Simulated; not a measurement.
Gas-phase electronic energies from the program, PBE0-D4/def2-TZVP geometries. CCSD(T)/CBS adds triple-zeta CCSD(T) − MP2 to the extrapolated MP2 energy (def2 sets, frozen cores). DFT in def2-TZVPP.

`F[C@H]1[C@H](F)[C@H]1F` → `FC1CC1(F)F`  (isomerisation)

| level | ΔE (eV) |
| --- | --- |
| B2PLYP | -0.39 |
| PBE-QIDH | -0.42 |
| revPBE | -0.37 |
| SCS-MP2/def2-QZVPP | -0.39 |

(1) What does CCSD(T)/CBS give? (Best estimate.)

Largest T1 diagnostic among the species: 0.011.

Answers

(1) The calculation gave: -0.40 eV. The listed levels differ from it by 0.01, -0.02, 0.03, 0.01 eV.

At CCSD(T), def2-SVP lies −0.05 eV from the extrapolated value and def2-TZVPP −0.01 eV. Leaving LDA and LC-ωPBE aside and taking each functional with its dispersion term where it has one, the values, not all of them listed here, spread over 0.08 eV, from r2SCAN0-D4 to BLYP-D4. LDA lies −0.07 eV from PBE without D4.

CCSD(T)/CBS has its own doubt, a few kJ/mol and more with outer-core shells, so smaller differences from it don't rank the levels.

Wall-clock times of runs on species here (9 atoms): BLYP-D4/def2-TZVPP single point (2 runs), 1.2 to 1.6 s each; CCSD(T)/def2-TZVPP single point (2 runs), 1.9 to 2.5 min each. They ran on 4 threads of Arm Neoverse V1 or Arm Neoverse V2. The hosts were shared, and the program was a development build.
